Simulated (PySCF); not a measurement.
The same groups moved round the core (propene methyl). Isolated molecules, 0 K electronic values unless said otherwise. One relaxed conformer stands for each flexible species; it need not be the lowest. Strings in code marks are SMILES.

All values below come from PBE-D3(BJ)/def2-TZVP // PBE0-D3(BJ)/def2-TZVP (PySCF). All candidates: neutral, multiplicity 1. Delta-SCF ions had no search for a lower state. Excitations are Tamm–Dancoff values on a coarser integration grid. The basis has no diffuse functions, so Rydberg states are missing or too high.

| Item | Result |
|---|---|
| LUMO | -0.47 eV |
| vertical ionisation energy (Delta-SCF) | 9.20 eV |
| brightest of the four lowest singlets (TDA) | 7.49 eV |

Q: Identify which member has these values.
A) `C=C(C)C`
B) `C/C=C/C`
C) `C=CCC` (C–C–C–C torsion 120°)

A: A, `C=C(C)C`. The others give `C=CCC` (C–C–C–C torsion 120°): -0.65 eV, 9.58 eV, 6.99 eV; `C/C=C/C`: -0.30 eV, 9.02 eV, 7.56 eV
